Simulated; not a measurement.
## How far each method lies from UCCSDT(Q) for Al–GaH–Ga⁺, doublet

Geometry: that of the Al–GaH–Ga, singlet, kept fixed.

```xyz
4

Al    0.0000   -0.5351    3.2199
Ga    0.0000    0.3878    0.6877
Ga    0.0000   -0.2098   -1.9446
H     0.0000    2.0111    0.7502
```

Basis cc-pVDZ. Correlated methods freeze the noble-gas cores and the filled d shells of p-block atoms, which leaves 9 electrons in 44 orbitals. R marks a restricted (for open shells ROHF) determinant, U an unrestricted one. No spin–orbit coupling is included, and no scalar relativity.

Full CI isn't at hand for all of this; UCCSDT(Q) serves as the reference, and is uncertain by about the last step of the cluster series.

Unrestricted rows (U) aren't spin-pure: their determinants' ⟨S²⟩ exceeds S(S+1) by up to 0.17, so they mix in states of higher spin.

- UHF ⟨S²⟩: 0.921
- T1 diagnostic (RCCSD): 0.0383
- largest doubles amplitude (RCCSD): 0.075
- T1 diagnostic (UCCSD): 0.0393

Q: From what is known of these methods and the diagnostics, rank them by the size of their error in total energy against UCCSDT(Q) in cc-pVDZ, smallest first (an estimate: the text doesn't fix the numbers).
A. UCCSDT
B. UCCSD(T)
C. UHF
D. UCCSD
E. UMP2

A: A (0.8 kJ/mol), B (5.0 kJ/mol), D (18.0 kJ/mol), E (138.6 kJ/mol), C (441.5 kJ/mol).

All errors are against UCCSDT(Q) in cc-pVDZ. Within each family the higher level lies nearer, as is usual though not guaranteed.

Run times: 46 timed runs behind this (inputs of 4 atoms; 1 unconverged or failed) lasted 5.5 s to 2.3 min of wall time each (median 28 s), on 1 to 2 threads of AMD EPYC 7R13, plus one NVIDIA H100 GPU for 6 of the runs. The hosts and some GPUs were shared with other jobs. The program was a development build.
